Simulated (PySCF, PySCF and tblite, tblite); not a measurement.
# C3H6O: conformers and averaged spectra

Which conformers does C3H6O (`C=CCO`) populate, and what do their averaged NMR parameters look like?

Programs: PySCF 2.14.0 with density-fitted response routines of our own, and tblite 0.8.0. All values are computed, except where a source is named. Atoms count from 0 throughout.

## (1) The molecule as given

10 atoms, charge 0, multiplicity 1; geometry from: MMFF94s geometry.

Bonds of the start (Å): C0–C1 1.35, C0–H4 1.09, C0–H5 1.07, C1–C2 1.48, C1–H6 1.09, C2–H7 1.09, C2–H8 1.10, C2–O3 1.43, O3–H9 0.96.

## (2) GFN2-xTB relaxation, conformer 1

What the job is given:

```
{"job": {"xc": "GFN2-xTB", "basis": "xTB", "kind": "relax"}, "charge": 0, "multiplicity": 1}
C      1.412400     0.339600     0.225900
C      0.422400    -0.570700     0.180700
C     -1.030900    -0.327500     0.021700
O     -1.307800     1.038000    -0.312600
H      1.196800     1.403700     0.153700
H      2.434000     0.045300     0.363300
H      0.704000    -1.618400     0.303900
H     -1.566400    -0.568100     0.945200
H     -1.431100    -0.955200    -0.784800
H     -0.824500     1.217900    -1.119500
```

Run with:

```sh
OMP_NUM_THREADS=1 python ens_run.py task.json out
```

One launch serves the whole session.

Output:

```text
step      E/eV     max force
  0    -367.23384    1.856
  1    -367.26995    1.242
  2    -367.28508    0.300
  3    -367.28989    0.241
  4    -367.29622    0.186
  5    -367.29965    0.181
  6    -367.30217    0.151
  7    -367.30456    0.143
  8    -367.30603    0.091
  9    -367.30663    0.059
 10    -367.30684    0.037
 11    -367.30684    0.037
 12    -367.30691    0.030
 13    -367.30708    0.033
 14    -367.30711    0.026
 15    -367.30715    0.027
 16    -367.30723    0.018
 17    -367.30725    0.020
 18    -367.30735    0.030
 19    -367.30742    0.031
 20    -367.30748    0.019
 21    -367.30752    0.016
 22    -367.30756    0.019
 23    -367.30759    0.022
 24    -367.30762    0.022
 25    -367.30765    0.018
 26    -367.30769    0.019
 27    -367.30772    0.017
 28    -367.30775    0.012
 29    -367.30777    0.011
 30    -367.30779    0.017
 31    -367.30782    0.021
 32    -367.30785    0.020
 33    -367.30787    0.013
 34    -367.30788    0.012
 35    -367.30790    0.012
 36    -367.30791    0.014
 37    -367.30793    0.011
 38    -367.30794    0.008
 39    -367.30794    0.009
 40    -367.30795    0.012
 41    -367.30797    0.018
 42    -367.30799    0.019
 43    -367.30802    0.014
 44    -367.30804    0.011
 45    -367.30805    0.012
 46    -367.30806    0.014
 47    -367.30808    0.014
 48    -367.30809    0.011
 49    -367.30810    0.009
 50    -367.30810    0.010
 51    -367.30811    0.010
 52    -367.30812    0.006
 53    -367.30812    0.004
```

Gain 0.074 eV; displacement 0.05 Å root mean square.

GFN2-xTB relaxation, conformer 2:

What the job is given:

```
{"job": {"xc": "GFN2-xTB", "basis": "xTB", "kind": "relax"}, "charge": 0, "multiplicity": 1}
C      1.536100    -0.072600    -0.219100
C      0.359900    -0.360200     0.367800
C     -0.969200    -0.196700    -0.247000
O     -1.724400     0.729500     0.527100
H      1.568700     0.325800    -1.220400
H      2.464800    -0.225500     0.296300
H      0.373900    -0.762500     1.385100
H     -1.505500    -1.143200    -0.267500
H     -0.912700     0.188500    -1.272000
H     -1.182500     1.521400     0.627200
```

Output:

```text
step      E/eV     max force
  0    -367.22442    2.181
  1    -367.24863    1.711
  2    -367.27008    0.303
  3    -367.27367    0.218
  4    -367.27991    0.153
  5    -367.28208    0.146
  6    -367.28423    0.134
  7    -367.28543    0.094
  8    -367.28633    0.070
  9    -367.28675    0.065
 10    -367.28706    0.063
 11    -367.28741    0.071
 12    -367.28783    0.064
 13    -367.28816    0.047
 14    -367.28838    0.049
 15    -367.28857    0.053
 16    -367.28883    0.048
 17    -367.28909    0.041
 18    -367.28930    0.041
 19    -367.28945    0.039
 20    -367.28945    0.039
 21    -367.28953    0.035
 22    -367.28977    0.028
 23    -367.28981    0.026
 24    -367.28990    0.026
 25    -367.28998    0.026
 26    -367.29005    0.022
 27    -367.29011    0.019
 28    -367.29017    0.026
 29    -367.29024    0.031
 30    -367.29034    0.031
 31    -367.29046    0.035
 32    -367.29059    0.039
 33    -367.29073    0.041
 34    -367.29087    0.037
 35    -367.29101    0.032
 36    -367.29113    0.030
 37    -367.29124    0.035
 38    -367.29136    0.036
 39    -367.29147    0.031
 40    -367.29156    0.028
 41    -367.29163    0.022
 42    -367.29171    0.029
 43    -367.29179    0.030
 44    -367.29188    0.025
 45    -367.29196    0.031
 46    -367.29204    0.034
 47    -367.29217    0.044
 48    -367.29236    0.061
 49    -367.29260    0.061
 50    -367.29284    0.042
 51    -367.29301    0.033
 52    -367.29310    0.028
 53    -367.29317    0.026
 54    -367.29322    0.025
 55    -367.29329    0.028
 56    -367.29339    0.033
 57    -367.29351    0.035
 58    -367.29362    0.032
 59    -367.29370    0.031
 60    -367.29376    0.031
 61    -367.29385    0.029
 62    -367.29395    0.023
 63    -367.29399    0.011
 64    -367.29400    0.006
 65    -367.29400    0.005
 66    -367.29401    0.005
 67    -367.29401    0.004
 68    -367.29401    0.004
 69    -367.29402    0.004
 70    -367.29402    0.004
```

The energy fell by 0.070 eV, and the atoms moved 0.14 Å (root mean square).

GFN2-xTB relaxation, conformer 3:

What the job is given:

```
{"job": {"xc": "GFN2-xTB", "basis": "xTB", "kind": "relax"}, "charge": 0, "multiplicity": 1}
C      1.598300     0.043400    -0.052300
C      0.306500    -0.185200    -0.384700
C     -0.850700     0.444300     0.303100
O     -1.621500    -0.543100     0.951000
H      1.856900     0.721600     0.761500
H      2.393800    -0.445200    -0.586300
H      0.097800    -0.872500    -1.194300
H     -1.491000     0.948200    -0.434700
H     -0.550800     1.189400     1.042800
H     -1.730600    -1.296300     0.349900
```

Output:

```text
step      E/eV     max force
  0    -367.20805    2.446
  1    -367.23197    2.028
  2    -367.26093    0.260
  3    -367.26426    0.222
  4    -367.26817    0.132
  5    -367.26926    0.099
  6    -367.27035    0.087
  7    -367.27086    0.075
  8    -367.27144    0.057
  9    -367.27179    0.050
 10    -367.27209    0.050
 11    -367.27240    0.050
 12    -367.27275    0.058
 13    -367.27306    0.048
 14    -367.27330    0.041
 15    -367.27352    0.043
 16    -367.27381    0.066
 17    -367.27417    0.076
 18    -367.27459    0.062
 19    -367.27500    0.058
 20    -367.27533    0.054
 21    -367.27557    0.048
 22    -367.27578    0.046
 23    -367.27597    0.040
 24    -367.27616    0.045
 25    -367.27633    0.040
 26    -367.27646    0.039
 27    -367.27658    0.037
 28    -367.27658    0.037
 29    -367.27664    0.034
 30    -367.27679    0.027
 31    -367.27684    0.036
 32    -367.27696    0.040
 33    -367.27710    0.038
 34    -367.27719    0.032
 35    -367.27728    0.036
 36    -367.27742    0.036
 37    -367.27759    0.038
 38    -367.27774    0.036
 39    -367.27786    0.031
 40    -367.27796    0.032
 41    -367.27809    0.038
 42    -367.27824    0.038
 43    -367.27838    0.028
 44    -367.27849    0.030
 45    -367.27863    0.038
 46    -367.27881    0.050
 47    -367.27903    0.052
 48    -367.27927    0.046
 49    -367.27949    0.052
 50    -367.27968    0.048
 51    -367.27988    0.040
 52    -367.28009    0.045
 53    -367.28031    0.057
 54    -367.28053    0.053
 55    -367.28075    0.039
 56    -367.28092    0.033
 57    -367.28103    0.023
 58    -367.28111    0.024
 59    -367.28117    0.022
 60    -367.28124    0.023
 61    -367.28132    0.022
 62    -367.28139    0.023
 63    -367.28145    0.020
 64    -367.28151    0.019
 65    -367.28158    0.027
 66    -367.28170    0.037
 67    -367.28184    0.036
 68    -367.28195    0.029
 69    -367.28201    0.024
 70    -367.28205    0.017
 71    -367.28208    0.011
 72    -367.28211    0.011
 73    -367.28212    0.009
 74    -367.28212    0.007
 75    -367.28213    0.004
 76    -367.28213    0.004
```

Gain 0.074 eV; displacement 0.17 Å root mean square.

## (3) GFN2-xTB relaxation, conformer 4

What the job is given:

```
{"job": {"xc": "GFN2-xTB", "basis": "xTB", "kind": "relax"}, "charge": 0, "multiplicity": 1}
C      1.625700     0.289200    -0.348200
C      0.573800    -0.070900     0.405300
C     -0.792000    -0.327800    -0.087800
O     -1.686200     0.507600     0.641000
H      1.516000     0.438000    -1.410300
H      2.588800     0.463000     0.092100
H      0.727200    -0.198000     1.481300
H     -1.071800    -1.365900     0.072700
H     -0.895600    -0.088100    -1.153400
H     -2.576900     0.357600     0.284900
```

Output:

```text
step      E/eV     max force
  0    -367.16661    1.923
  1    -367.19048    1.505
  2    -367.20757    0.214
  3    -367.20953    0.170
  4    -367.21211    0.134
  5    -367.21390    0.150
  6    -367.21489    0.103
  7    -367.21550    0.064
  8    -367.21586    0.048
  9    -367.21610    0.044
 10    -367.21626    0.037
 11    -367.21626    0.037
 12    -367.21633    0.033
 13    -367.21653    0.040
 14    -367.21659    0.042
 15    -367.21669    0.048
 16    -367.21686    0.031
 17    -367.21693    0.031
 18    -367.21705    0.031
 19    -367.21714    0.028
 20    -367.21726    0.029
 21    -367.21739    0.041
 22    -367.21754    0.039
 23    -367.21764    0.033
 24    -367.21772    0.033
 25    -367.21779    0.036
 26    -367.21791    0.039
 27    -367.21812    0.049
 28    -367.21845    0.053
 29    -367.21879    0.049
 30    -367.21904    0.042
 31    -367.21926    0.054
 32    -367.21948    0.060
 33    -367.21978    0.057
 34    -367.22018    0.052
 35    -367.22060    0.061
 36    -367.22093    0.050
 37    -367.22112    0.040
 38    -367.22126    0.031
 39    -367.22143    0.039
 40    -367.22157    0.029
 41    -367.22165    0.024
 42    -367.22170    0.023
 43    -367.22174    0.018
 44    -367.22182    0.017
 45    -367.22187    0.021
 46    -367.22192    0.018
 47    -367.22195    0.017
 48    -367.22198    0.018
 49    -367.22201    0.017
 50    -367.22205    0.015
 51    -367.22207    0.008
 52    -367.22207    0.005
 53    -367.22208    0.004
 54    -367.22208    0.005
 55    -367.22208    0.002
```

Gain 0.055 eV; displacement 0.14 Å root mean square.

GFN2-xTB relaxation, conformer 5:

What the job is given:

```
{"job": {"xc": "GFN2-xTB", "basis": "xTB", "kind": "relax"}, "charge": 0, "multiplicity": 1}
C     -1.442800    -0.637800     0.116200
C     -0.685900     0.442400    -0.120600
C      0.825000     0.476000    -0.092700
O      1.360800    -0.788100     0.189800
H     -1.017400    -1.606400     0.348700
H     -2.538400    -0.565700     0.081300
H     -1.169800     1.387000    -0.334400
H      1.163800     1.194700     0.667300
H      1.190600     0.797500    -1.073600
H      2.323000    -0.694900     0.195500
```

Output:

```text
step      E/eV     max force
  0    -367.16850    1.172
  1    -367.18847    0.808
  2    -367.19999    0.232
  3    -367.20430    0.200
  4    -367.20794    0.197
  5    -367.21123    0.171
  6    -367.21252    0.098
  7    -367.21345    0.080
  8    -367.21407    0.061
  9    -367.21441    0.053
 10    -367.21461    0.043
 11    -367.21481    0.052
 12    -367.21510    0.059
 13    -367.21551    0.072
 14    -367.21594    0.064
 15    -367.21628    0.042
 16    -367.21651    0.045
 17    -367.21664    0.032
 18    -367.21664    0.032
 19    -367.21669    0.025
 20    -367.21674    0.022
 21    -367.21676    0.013
 22    -367.21678    0.017
 23    -367.21679    0.010
 24    -367.21680    0.009
 25    -367.21681    0.007
 26    -367.21681    0.005
 27    -367.21681    0.004
```

Gain 0.048 eV; displacement 0.04 Å root mean square.

## (4) DFT optimisation, conformer 1: PBE0-D3(BJ)/def2-SVP

What the job is given:

```
{"job": {"kind": "geom", "xc": "PBE0", "basis": "def2-SVP", "d3": "d3bj", "grid": 1, "maxiter": 40}, "charge": 0, "multiplicity": 1}
C      1.395221     0.325576     0.211359
C      0.444791    -0.589967     0.203444
C     -1.016907    -0.315305    -0.002807
O     -1.335339     1.019720    -0.299164
H      1.176710     1.374058     0.088860
H      2.429626     0.069518     0.360687
H      0.676858    -1.636422     0.347458
H     -1.563228    -0.553093     0.916366
H     -1.392974    -0.987014    -0.793685
H     -0.805875     1.297583    -1.055046
```

Output:

```text
step   0  E = -192.75126940  max force = 0.017673
step   1  E = -192.75241910  max force = 0.003560
step   2  E = -192.75247046  max force = 0.001070
step   3  E = -192.75248470  max force = 0.002240
step   4  E = -192.75251329  max force = 0.000492
step   5  E = -192.75252001  max force = 0.000377
optimisation converged
```

Run time: 12 s. Hardware: 1 thread of Arm Neoverse V1, shared host; peak memory 0.36 GiB.

Relaxing gained 0.034 eV and moved the atoms by 0.05 Å on average (rms).

## (5) DFT optimisation, conformer 2: PBE0-D3(BJ)/def2-SVP

What the job is given:

```
{"job": {"kind": "geom", "xc": "PBE0", "basis": "def2-SVP", "d3": "d3bj", "grid": 1, "maxiter": 40}, "charge": 0, "multiplicity": 1}
C      1.554040    -0.141033    -0.241850
C      0.407766    -0.318078     0.386688
C     -0.940557    -0.131949    -0.244794
O     -1.813141     0.638842     0.554681
H      1.591171     0.145010    -1.280658
H      2.502145    -0.288922     0.246013
H      0.379843    -0.602645     1.430158
H     -1.435999    -1.103169    -0.349403
H     -0.834063     0.312391    -1.245124
H     -1.402321     1.494207     0.721760
```

Output:

```text
step   0  E = -192.74983720  max force = 0.017538
step   1  E = -192.75102139  max force = 0.003529
step   2  E = -192.75106132  max force = 0.000559
step   3  E = -192.75106547  max force = 0.001048
step   4  E = -192.75108008  max force = 0.000634
step   5  E = -192.75108864  max force = 0.000374
optimisation converged
```

Wall time 11 s (1 thread of Arm Neoverse V1, shared host); peak memory 0.36 GiB.

Gain 0.034 eV; displacement 0.08 Å root mean square.

## (6) DFT optimisation, conformer 3: PBE0-D3(BJ)/def2-SVP

What the job is given:

```
{"job": {"kind": "geom", "xc": "PBE0", "basis": "def2-SVP", "d3": "d3bj", "grid": 1, "maxiter": 40}, "charge": 0, "multiplicity": 1}
C      1.611070     0.106607    -0.104471
C      0.358692    -0.245723    -0.321195
C     -0.830453     0.385424     0.340412
O     -1.718595    -0.557807     0.898369
H      1.865629     0.891318     0.588303
H      2.432454    -0.367259    -0.614267
H      0.123995    -1.041552    -1.018892
H     -1.361479     1.008945    -0.400126
H     -0.518003     1.025037     1.168149
H     -1.954427    -1.200335     0.219579
```

Output:

```text
step   0  E = -192.74706337  max force = 0.014854
step   1  E = -192.74828110  max force = 0.002148
step   2  E = -192.74828922  max force = 0.000907
step   3  E = -192.74830023  max force = 0.000828
step   4  E = -192.74830761  max force = 0.000241
optimisation converged
```

Wall time 9.1 s (1 thread of Arm Neoverse V1, shared host); peak memory 0.36 GiB.

Relaxing gained 0.034 eV and moved the atoms by 0.04 Å on average (rms).

## (7) DFT optimisation, conformer 4: PBE0-D3(BJ)/def2-SVP

What the job is given:

```
{"job": {"kind": "geom", "xc": "PBE0", "basis": "def2-SVP", "d3": "d3bj", "grid": 1, "maxiter": 40}, "charge": 0, "multiplicity": 1}
C      1.633611     0.231836    -0.343433
C      0.578415     0.002378     0.413058
C     -0.800567    -0.257314    -0.110480
O     -1.732933     0.413920     0.712957
H      1.568414     0.255636    -1.419116
H      2.609364     0.395934     0.079537
H      0.647866    -0.009638     1.491068
H     -0.989646    -1.344340    -0.086020
H     -0.882835     0.080500    -1.153339
H     -2.622807     0.235742     0.393239
```

Output:

```text
step   0  E = -192.74688893  max force = 0.018462
step   1  E = -192.74810688  max force = 0.003534
step   2  E = -192.74817901  max force = 0.000537
step   3  E = -192.74819102  max force = 0.001518
step   4  E = -192.74820877  max force = 0.000841
step   5  E = -192.74822142  max force = 0.000494
step   6  E = -192.74822988  max force = 0.000319
optimisation converged
```

It took 13 s on 1 thread of Arm Neoverse V1, shared host; peak memory 0.36 GiB.

Relaxing gained 0.036 eV and moved the atoms by 0.07 Å on average (rms).

## (8) DFT optimisation, conformer 5: PBE0-D3(BJ)/def2-SVP

What the job is given:

```
{"job": {"kind": "geom", "xc": "PBE0", "basis": "def2-SVP", "d3": "d3bj", "grid": 1, "maxiter": 40}, "charge": 0, "multiplicity": 1}
C     -1.424960    -0.626180     0.115290
C     -0.692549     0.445235    -0.115154
C      0.806311     0.470630    -0.094542
O      1.332141    -0.802850     0.199776
H     -0.962199    -1.571300     0.337787
H     -2.500415    -0.595397     0.089789
H     -1.140791     1.403845    -0.340580
H      1.133835     1.208468     0.657207
H      1.164887     0.820614    -1.077271
H      2.292622    -0.748411     0.205171
```

Output:

```text
step   0  E = -192.74928681  max force = 0.018987
step   1  E = -192.75037016  max force = 0.002935
step   2  E = -192.75040840  max force = 0.000589
step   3  E = -192.75041331  max force = 0.001653
step   4  E = -192.75042897  max force = 0.000423
step   5  E = -192.75043349  max force = 0.000236
optimisation converged
```

Wall time 11 s (1 thread of Arm Neoverse V1, shared host); peak memory 0.36 GiB.

Gain 0.031 eV; displacement 0.02 Å root mean square.

## (9) Shieldings, conformer 1: PBE0/pcSseg-1 in chloroform

What the job is given:

```
{"job": {"xc": "PBE0", "basis": "pcSseg-1", "solvent": "chloroform", "kind": "nmr", "pop": true}, "charge": 0, "multiplicity": 1}
C      1.530976     0.018712     0.093169
C      0.569378    -0.903700     0.062519
C     -0.874718    -0.609996    -0.215522
O     -1.133039     0.700909    -0.622571
H      1.297419     1.074411    -0.073125
H      2.571131    -0.245183     0.297942
H      0.811783    -1.957041     0.250603
H     -1.459512    -0.775678     0.707063
H     -1.257608    -1.356459    -0.943580
H     -0.640934     0.853408    -1.437173
```

Output:

```text
coarse grid: 8064 points
cycle   1  E = -192.7726495826  dE =  3.571e-01  |g| = 5.939e-01  |ddm| = 2.624e+00
cycle   2  E = -192.7285991434  dE =  4.405e-02  |g| = 7.867e-01  |ddm| = 1.024e+00
cycle   3  E = -192.8388943518  dE = -1.103e-01  |g| = 6.688e-02  |ddm| = 6.440e-01
cycle   4  E = -192.8397188997  dE = -8.245e-04  |g| = 2.664e-02  |ddm| = 6.446e-02
cycle   5  E = -192.8398847970  dE = -1.659e-04  |g| = 7.680e-03  |ddm| = 2.284e-02
cycle   6  E = -192.8398967301  dE = -1.193e-05  |g| = 3.008e-03  |ddm| = 6.809e-03
cycle   7  E = -192.8398989807  dE = -2.251e-06  |g| = 1.725e-04  |ddm| = 2.247e-03
final grid: 77064 points
cycle   8  E = -192.8742274893  dE = -1.824e-05  |g| = 7.794e-03  |ddm| = 1.664e-02
cycle   9  E = -192.8742201727  dE =  7.317e-06  |g| = 1.014e-02  |ddm| = 1.183e-02
cycle  10  E = -192.8742400294  dE = -1.986e-05  |g| = 9.094e-04  |ddm| = 6.814e-03
cycle  11  E = -192.8742401994  dE = -1.700e-07  |g| = 1.142e-04  |ddm| = 7.048e-04
cycle  12  E = -192.8742402009  dE = -1.538e-09  |g| = 8.343e-05  |ddm| = 1.273e-04
cycle  13  E = -192.8742402026  dE = -1.725e-09  |g| = 1.075e-05  |ddm| = 6.433e-05
cycle  14  E = -192.8742402027  dE = -2.871e-11  |g| = 1.552e-06  |ddm| = 9.907e-06
converged SCF energy = -192.8742402027

GIAO shielding tensors (ppm)
atom      isotropic    diamagn.    paramagn.     s11        s22        s33       span
  0 C       66.984     255.564    -188.580    -51.743     74.598    178.098    229.841
  1 C       33.769     258.561    -224.792    -91.547     44.637    148.217    239.765
  2 C      118.734     241.188    -122.454     98.810    106.595    150.796     51.986
  3 O      314.835     390.837     -76.002    273.373    296.623    374.507    101.134
  4 H       25.568      31.709      -6.141     22.582     24.430     29.691      7.109
  5 H       25.705      29.195      -3.490     23.064     25.125     28.926      5.862
  6 H       24.917      30.483      -5.566     23.496     24.248     27.006      3.510
  7 H       26.965      28.002      -1.038     22.993     26.167     31.734      8.741
  8 H       26.945      28.014      -1.068     22.101     26.435     32.301     10.200
  9 H       30.838      32.393      -1.554     22.720     27.270     42.525     19.804
```

It took 7.5 s on 1 thread of Arm Neoverse V1, shared host; peak memory 0.49 GiB.

Key values: HOMO -7.42 eV, LUMO 0.37 eV; dipole 1.78 D.

Orbitals, density, ELF and potential are computed afterwards from the orbital file.

Frontier orbitals at PBE0/pcSseg-1, with the share of their density that lies nearest to each atom:

```csv
orbital,energy (eV),lies on
HOMO,-7.42,"C0, C1 about 31 % each; H8 8 %; O3 8 %"
LUMO,0.37,"C0, C1 about 31 % each; H4, H5, H6 about 9 % each"
```

ELF in a plane through or near 6 of the atoms.

Ten even steps from '0' (0.00) to '9' (1.00):
```
0000000000000000000000000000
0000000000000000000000000000
0000000000000000000000000000
0000000000033100000000000000
0000000000699840000000000000
0000000001899970000000000000
0000000000699850011100000000
0000056510376664345310000000
0000499974644287246510000000
0001799996585584535300000000
0000699983566345563100000000
0000278765663005777642000000
0000011169996027638874000000
0000000189996027778864000000
0000000079993014555431000000
0000000001310000000000000000
0000000000000000000000000000
0000000000000000000000000000
0000000000000000000000000000
0000000000000000000000000000
```
The map spans 10.2 Å across and 8.6 Å up, centred on the molecule. Atoms in the plane (x, y in Å): C0 (-1.4, -0.2), C1 (-0.4, 0.6), C2 (1.0, 0.3), O3 (1.3, -1.1), H4 (-1.3, -1.3), H5 (-2.5, 0.1).

On the surface of density 0.002 e/bohr³ the electrostatic potential runs from -1.71 V near O3 to 2.07 V near H9.

(Part 1 of 3 ends here.)
